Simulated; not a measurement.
A made-up structure of C₄H₃N, closed shell:

```xyz
8
angstrom
C 0.9536 1.5717 1.0438
C 0.1999 0.9318 0.3595
N -0.8931 -1.1626 -0.1138
C -0.1721 -0.9253 -1.1297
C -0.7061 0.2989 -0.4313
H 1.6157 2.1440 1.6472
H 0.4297 -1.1235 -1.9966
H -1.4009 -1.7063 0.5841
```

It is relaxed with PBE-D4/def2-SVP and then PBE0-D4/def2-TZVP. Atoms count as bonded within 1.22 times the sum of their covalent radii (H–H: 0.88 Å). The end point is not checked to be a true minimum.

Problem. Does its bonding change? (A judgement: the text doesn't fix the answer.)

Solution. The calculation gives: Yes. Formed: none; broken: N3–C5.

Where it ends: The first stage lowers the energy by 2.02 eV in 56 steps. It ends as C₄H₃N ([CH][C][C][CH][NH]):
```tsv
atom	x (Å)	y (Å)	z (Å)
C1	1.0167	2.3970	0.8408
C2	0.5721	1.2313	0.4624
N3	-1.4517	-1.6774	-0.1380
C4	-0.4791	-0.9650	-0.5586
C5	0.0021	0.2110	0.0059
H6	1.8266	2.5076	1.5595
H7	0.1195	-1.1985	-1.4567
H8	-1.5795	-2.4775	-0.7520
```

Labels in which every atom is bracketed show which atoms are joined, not bond orders.

For scale, one of the runs: PBE0-D4/def2-TZVP relaxation, 173 basis functions, launched by `dft run in.yaml --threads 2 --pin off --events-out ev --progress --plain --max-ram 4352MiB`. The run took about 2.1 min on 2 CPU threads of an Intel Xeon Platinum 8259CL (shared host).
